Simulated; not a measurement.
An input:

```yaml
crystal:
  lattice:
    - [3.7537014608, 0.0, 0.0]
    - [-1.8768507304, 3.2508008233, 0.0]
    - [0.0, 0.0, 12.058617046]
  atoms:
    - { symbol: Nd, position: [0.0, 0.0, 0.0], spin: 3.855 }
    - { symbol: Nd, position: [0.0, 0.0, 0.5], spin: 3.874 }
    - { symbol: Nd, position: [0.3333333333, 0.6666666667, 0.75], spin: 3.825 }
    - { symbol: Nd, position: [0.6666666667, 0.3333333333, 0.25], spin: 3.825 }
hamiltonian:
  xc: rpbe
  pseudopotentials:
    kind: paw
    paw:
      Nd: "pseudopotentials/Nd.paw"
basis:
  ecutwfc: 420
  fft_grid_basis: typed
kpoints:
  mp_grid: { grid: [13, 13, 4], shift: [0, 0, 0] }
magnetization:
  spin_polarized: true
scf:
  occupations: { method: fermi_dirac, width: 0.05 }
output:
  stress: true
```

Output

```
band count auto-derived: 59 (N_el = 56.0; filled up to band 28; 43 by the electrons, moments and atoms)
Engine: dft, aarch64-unknown-linux-gnu
Pseudopotentials: kind: paw
Pseudopotential: Nd, paw, valence charge 14, recommended cutoff 420 eV (normal) 
Functional definition: RPBE
  parameter kappa = 0.804
  parameter beta = 0.06672455060314922
  exchange = rpbe_x(kappa = kappa, mu = beta*pi^2/3)
  correlation = pbe_c(beta = beta)
Crystal: 4 atoms, lattice volume = 147.146 Å³
Basis set: ecut = 420 eV, 2885 PW (Γ)
Bands: 59, of which v1, the nominal top of the filled ones, is band 28 counted from 1 (27 counted from 0)
Symmetry: 12 space group operations
Space group: P-3m1 (ITA 164), of the structure as read, at distance tolerance 5.3e-5 Å
Magnetic group: BNS 164.85 (UNI 1315), of the structure as read, at distance tolerance 5.3e-5 Å
k-points: 77 of 676
Non-local potential: Nd, projectors of the file, l = 0: 3, l = 1: 2, l = 2: 2, l = 3: 3
PAW form: soft (Blöchl's): semilocal exchange-correlation on the pseudo side does not see the compensation charge
PAW frozen core: Nd, regenerated for the run's functional, and the local potential with it (the file was generated under x = pbe(κ = 0.804, μ = 0.2195149727645171), c = pbe(β = 0.06672455060314922))
PAW one-centre angular grid: Nd, 590 points (default); XC on 64 Gauss nodes
Initial density: superposition of atomic densities (chi_scale 0.1, normalization cell)
Starting moments: Σ|m| = 15.379 μB on 4 of 4 sites
Initial wavefunctions: pseudopotential atomic-orbital guess
Functional: x = rpbe, c = pbe(β = 0.06672455060314922)
iter 1 solved again at ethr=1.02e-4 eV; its pass at ethr=3.10e-3 eV (dr2=5.69e-2 eV) is discarded
SCF iter   1: F=—  HF=-29359.348468 eV  |F-HF|=—  |Δ(HF+E_count)|=         —  Δρ=5.23e-2 (↑5.23e-2 ↓5.05e-2)  dr2=5.79e-2  dr2_m=3.53e0  M=15.498 μB ∫|m|=15.498 μB  β_m=0.30  ethr=1.02e-4  ⟨swp⟩=1.9  Hψ=41940  notcnv=0
Mixer restart at iter 1: flushing history
spin=Collinear: Kerker preconditioning applied to the charge; magnetization (m = ρ↑ − ρ↓) channel mixes plain (no charge-response kernel on spin).
SCF iter   2: F=—  HF=-29361.049318 eV  |F-HF|=—  |Δ(HF+E_count)|=         —  Δρ=4.06e-2 (↑4.06e-2 ↓3.56e-2)  dr2=3.91e-2  dr2_m=1.92e0  M=15.713 μB ∫|m|=15.713 μB  β_m=0.30  ethr=1.02e-4  ⟨swp⟩=2.0  Hψ=18106  notcnv=0
...
Mixer restart at iter 33: flushing history
SCF iter  34: F=—  HF=-29364.461091 eV  |F-HF|=—  |Δ(HF+E_count)|=         —  Δρ=1.31e-4 (↑1.31e-4 ↓1.61e-5)  dr2=1.06e-5  dr2_m=5.82e-6  M=16.973 μB ∫|m|=16.973 μB  β_m=0.95  ethr=3.69e-9  ⟨swp⟩=5.9  Hψ=18485  notcnv=0  defer=433
SCF iter  35: F=—  HF=-29364.461127 eV  |F-HF|=—  |Δ(HF+E_count)|=   3.57e-5  Δρ=5.35e-5 (↑5.35e-5 ↓1.22e-5)  dr2=2.18e-6  dr2_m=1.05e-6  M=16.972 μB ∫|m|=16.972 μB  β_m=0.98  ethr=3.69e-9  ⟨swp⟩=2.3  Hψ=15577  notcnv=0  defer=447
SCF iter  36: F=—  HF=-29364.461135 eV  |F-HF|=—  |Δ(HF+E_count)|=   7.95e-6  Δρ=4.93e-5 (↑4.93e-5 ↓9.35e-6)  dr2=3.04e-6  dr2_m=8.53e-7  M=16.971 μB ∫|m|=16.971 μB  β_m=0.99  ethr=3.69e-9  ⟨swp⟩=2.0  Hψ=14025  notcnv=0  defer=443
SCF iter  37: F=—  HF=-29364.461141 eV  |F-HF|=—  |Δ(HF+E_count)|=   6.39e-6  Δρ=3.47e-5 (↑3.47e-5 ↓4.76e-6)  dr2=3.94e-7  dr2_m=4.14e-7  M=16.970 μB ∫|m|=16.970 μB  β_m=0.33  ethr=3.69e-9  ⟨swp⟩=2.0  Hψ=14012  notcnv=0  defer=446
SCF iter  38: F=—  HF=-29364.461147 eV  |F-HF|=—  |Δ(HF+E_count)|=   5.56e-6  Δρ=3.02e-5 (↑3.02e-5 ↓2.66e-6)  dr2=2.34e-7  dr2_m=3.08e-7  M=16.970 μB ∫|m|=16.970 μB  β_m=0.27  ethr=7.03e-10  ⟨swp⟩=2.1  Hψ=13612  notcnv=0  defer=446
SCF iter  39: F=—  HF=-29364.461156 eV  |F-HF|=—  |Δ(HF+E_count)|=   9.22e-6  Δρ=2.45e-5 (↑2.45e-5 ↓1.76e-6)  dr2=1.71e-7  dr2_m=1.99e-7  M=16.969 μB ∫|m|=16.969 μB  β_m=0.38  ethr=4.18e-10  ⟨swp⟩=2.2  Hψ=14292  notcnv=0  defer=448
SCF iter  40: F=—  HF=-29364.461167 eV  |F-HF|=—  |Δ(HF+E_count)|=   1.10e-5  Δρ=1.59e-5 (↑1.59e-5 ↓2.31e-6)  dr2=8.65e-8  dr2_m=8.57e-8  M=16.970 μB ∫|m|=16.970 μB  β_m=0.95  ethr=3.05e-10  ⟨swp⟩=3.2  Hψ=17034  notcnv=0  defer=446
SCF iter  41: F=—  HF=-29364.461175 eV  |F-HF|=—  |Δ(HF+E_count)|=   8.20e-6  Δρ=6.78e-6 (↑6.78e-6 ↓2.79e-6)  dr2=7.02e-8  dr2_m=1.72e-8  M=16.970 μB ∫|m|=16.970 μB  β_m=0.98  ethr=1.54e-10  ⟨swp⟩=3.8  Hψ=19887  notcnv=0  defer=450
SCF iter  42: F=—  HF=-29364.461175 eV  |F-HF|=—  |Δ(HF+E_count)|=   2.83e-7  Δρ=4.74e-6 (↑4.74e-6 ↓1.66e-6)  dr2=2.13e-8  dr2_m=8.39e-9  M=16.970 μB ∫|m|=16.970 μB  β_m=0.99  ethr=1.25e-10  ⟨swp⟩=2.0  Hψ=13862  notcnv=0  defer=450
SCF iter  43: F=—  HF=-29364.461175 eV  |F-HF|=—  |Δ(HF+E_count)|=   2.69e-7  Δρ=5.34e-6 (↑5.34e-6 ↓1.80e-6)  dr2=4.63e-8  dr2_m=1.10e-8  M=16.970 μB ∫|m|=16.970 μB  β_m=0.99  ethr=3.81e-11  ⟨swp⟩=3.2  Hψ=17329  notcnv=0  defer=451
SCF iter  44: F=—  HF=-29364.461176 eV  |F-HF|=—  |Δ(HF+E_count)|=   9.61e-8  Δρ=2.34e-6 (↑2.34e-6 ↓1.35e-6)  dr2=1.15e-8  dr2_m=2.65e-9  M=16.970 μB ∫|m|=16.970 μB  β_m=1.00  ethr=3.81e-11  ⟨swp⟩=2.7  Hψ=14989  notcnv=0  defer=451
SCF iter  45: F=—  HF=-29364.461176 eV  |F-HF|=—  |Δ(HF+E_count)|=   3.26e-8  Δρ=1.20e-6 (↑1.06e-6 ↓1.20e-6)  dr2=3.29e-9  dr2_m=1.27e-9  M=16.970 μB ∫|m|=16.970 μB  β_m=1.00  ethr=2.05e-11  ⟨swp⟩=2.0  Hψ=13438  notcnv=0  defer=451
SCF iter  46: F=-29364.461176 eV  HF=-29364.461176 eV  |F-HF|=5.13e-8  |Δ(HF+E_count)|=   2.47e-8  Δρ=3.72e-6 (↑3.72e-6 ↓6.01e-7)  dr2=5.18e-8  dr2_m=4.81e-9  M=16.970 μB ∫|m|=16.970 μB  ethr=5.88e-12  ⟨swp⟩=8.1  Hψ=42443  notcnv=0
SCF 2 converged in 46 iterations: F = -29364.461176 eV  dr2 = 5.18e-8
The result is that of the SCF that stage 1 started: 0.064 eV lower in free energy than the state whose close was followed first; 44 iterations were spent on what was left
Symmetry: 6 space group operations
k-points: 115 of 676
Initial density: read from a saved state, or passed on in memory by an earlier SCF of this step, an earlier step, the calling program or the single point that the run made first
Initial wavefunctions: those read from a saved state, or passed on in memory by an earlier step or the calling program
iter 1 solved again at ethr=9.25e-11 eV; its pass at ethr=1.79e-6 eV (dr2=5.18e-8 eV) is discarded
SCF iter   1: F=—  HF=-29364.461176 eV  |F-HF|=—  |Δ(HF+E_count)|=         —  Δρ=3.72e-6 (↑3.72e-6 ↓6.01e-7)  dr2=5.18e-8  dr2_m=4.81e-9  M=16.970 μB ∫|m|=16.970 μB  ethr=9.25e-11  ⟨swp⟩=1.0  Hψ=64085  notcnv=0
spin=Collinear: Kerker preconditioning applied to the charge; magnetization (m = ρ↑ − ρ↓) channel mixes plain (no charge-response kernel on spin).
SCF iter   2: F=—  HF=-29364.673402 eV  |F-HF|=—  |Δ(HF+E_count)|=   2.12e-1  Δρ=7.41e-2 (↑7.41e-2 ↓1.18e-3)  dr2=1.37e1  dr2_m=1.82e0  M=17.100 μB ∫|m|=17.100 μB  ethr=1.79e-6  ⟨swp⟩=9.0  Hψ=137092  notcnv=0
```

The run was cut off at its time limit.

With an open f shell the SCF can settle in more than one state.
